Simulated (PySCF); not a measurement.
Point groups of optimised structures. The calculation used PBE0-D3(BJ)/def2-SVP geometry optimisation, gas phase in PySCF 2.14.0. The symmetry is that of the one conformer found, every atom within 0.08 Å of its image; none is proved a minimum here. The geometries of the anions come from a basis without diffuse functions.

Task: What symmetry has `[O:1]=[CH:2][c:3]1[cH:4][cH:5][cH:6][o:7]1` with O1–C2–C3–C4 0° (furfural)?

Result: Cs; asymmetric top; symmetry number 1; 2 operations, which sort the 11 atoms into 11 sets; dipole 3.44 D, in the ab plane, which is the mirror.

Task: `[BH4-]`: symmetry, top, dipole?

Result: Td; spherical top; symmetry number 12; 24 operations, which sort the 5 atoms into 2 sets; dipole about the centre of mass forbidden by symmetry (computed 0.00 D).

Task: Point group, rotor type and polarity of `[F:1][c:2]1[cH:3][cH:4][cH:5][c:6]([Br:7])[cH:8]1`?

Result: Cs; asymmetric top; symmetry number 1; 2 operations, which sort the 12 atoms into 12 sets; dipole 1.43 D, in the ab plane, which is the mirror; A, B, C = 3318, 747.0, 609.7 MHz; heavy atoms equivalent by symmetry: none.

Task: Point group, rotor type and polarity of `c1ccsc1`?

Result: C2v; asymmetric top; symmetry number 2; 4 operations, which sort the 9 atoms into 5 sets; dipole 0.46 D, along a, the twofold axis.

Task: Point group, rotor type and polarity of `[OH:1][c:2]1[cH:3][cH:4][c:5]([F:6])[cH:7][cH:8]1` with H–O1–C2–C3 1°?

Result: Cs; asymmetric top; symmetry number 1; 2 operations, which sort the 13 atoms into 13 sets; dipole 2.08 D, in the ab plane, which is the mirror; A, B, C = 5653, 1457, 1158 MHz.

Task: `CO` (CH4O): symmetry, top, dipole?

Result: Cs; near-prolate asymmetric top; symmetry number 1; 2 operations, which sort the 6 atoms into 5 sets; dipole 1.64 D, in the ab plane, which is the mirror; A, B, C = 127509, 25255, 24358 MHz.

Task: Point group, rotor type and polarity of `[CH3:1][CH2:2][CH2:3][CH2:4][C:5]#[N:6]` with C1–C2–C3–C4 180°, C2–C3–C4–C5 180° (pentanenitrile)?

Result: Cs; near-prolate asymmetric top; symmetry number 1; 2 operations, which sort the 15 atoms into 11 sets; dipole 4.13 D, in the ab plane, which is the mirror; A, B, C = 15339, 1329, 1261 MHz; heavy atoms equivalent by symmetry: none.

Time and hardware: 7 timed runs behind this (PBE0-D3(BJ)/def2-SVP geometry optimisation; inputs of 5 to 15 atoms) needed 0.8 to 87 s of wall time each (median 29 s), on one thread of Intel Xeon at 2.3 GHz (where recorded). Some hosts were shared, so the times are rough.
